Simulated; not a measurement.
Input file:

```yaml
crystal:
  periodic: [false, false, false]
  atoms:
    - {symbol: Si, position_ang: [-0.113048, 0.007728, 1.144474]}
    - {symbol: P, position_ang: [0.111924, -0.008415, -1.100522]}
    - {symbol: H, position_ang: [0.597902, -1.155518, 1.669197]}
    - {symbol: H, position_ang: [0.495139, 1.194488, 1.699001]}
    - {symbol: H, position_ang: [-1.382459, 0.004269, -1.439331]}
basis:
  gaussian: {orbitals: def2-TZVPP}
magnetization: {spin_polarized: false, initial_magnetization: 2}
correlation: {method: fci, electrons: all}
```

```sh
$ dft run in.yaml --threads 1 --pin off --events-out ev --progress --plain --max-ram 2393MiB
```

Question: One thing in this input was set wrong on purpose, beside settings that are merely unusual. What is the gravest fault, and what does the program do?

Answer: Too large for memory. How the run ends: out of memory.
```
1565 factors; integrals over basis functions are off by at most 2.1e-7 eV
mean field evaluation 1: about -17179.1481 eV, gradient 1.1e1 eV
mean field evaluation 2: about -17179.1520 eV, gradient 1.1e1 eV
mean field evaluation 4: about -17180.3388 eV, gradient 1.2e0 eV
mean field evaluation 8: about -17180.3574 eV, gradient 5.0e-4 eV
mean field -17180.35735744 eV, -631.3664876214 hartree, gradient 1.3e-6 eV, S^2 2.000000; 0 other end points of the search recorded, 0 dependent functions left out
mean field evaluation 16: about -17180.2390 eV, gradient 3.6e0 eV
reference -17180.35735744 eV, -631.3664876214 hartree; 17, 15 occupied and 109, 111 virtual orbitals, 1565 factors
Error: with its determinants' occupation strings, the run needs more than 1.7e10 GiB of memory, and 2.33 GiB are given
refused for memory
```

Run time: the calculation behind this (5 atoms in its input) lasted 13 s of wall time on one thread of Arm Neoverse V2. The host was shared with other jobs. The program was a development build.
